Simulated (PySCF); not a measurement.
A GIAO shielding run with PySCF 2.14 (density fitting, non-relativistic, gas phase) on SMILES C1C[C@@H](F)SC1, C₄H₇FS:

```
$ OMP_NUM_THREADS=1 python probes_run.py task.json out

{"job": {"kind": "nmr", "xc": "PBE0", "basis": "pcSseg-1"}, "charge": 0, "multiplicity": 1}
F      1.644099    -0.517500     1.516201
C      1.294945    -0.617990     0.190809
C      0.717309     0.701108    -0.293561
C     -0.723791     0.723396     0.205839
C     -1.337344    -0.602146    -0.214904
S     -0.018871    -1.862388    -0.019574
H      2.191917    -0.948467    -0.339382
H      0.746692     0.724317    -1.383823
H      1.304254     1.530434     0.101650
H     -1.283398     1.561523    -0.209310
H     -0.724606     0.804097     1.294459
H     -1.630188    -0.599250    -1.264990
H     -2.185406    -0.896648     0.398860
```

Hardware: 1 thread of an AMD EPYC 9R14, shared host. The job also computes population analyses, field gradients, ring-centre shieldings.

(1) How large is the calculation?

(2) How long does it take, and how much memory does it need?

Results:

(1) 56 electrons, 144 basis functions and 768 auxiliary functions.

(2) 10 s of wall time, with 12 SCF cycles and 5 response iterations; peak memory 0.7 GiB. Times on a shared host scatter by some tens of per cent.
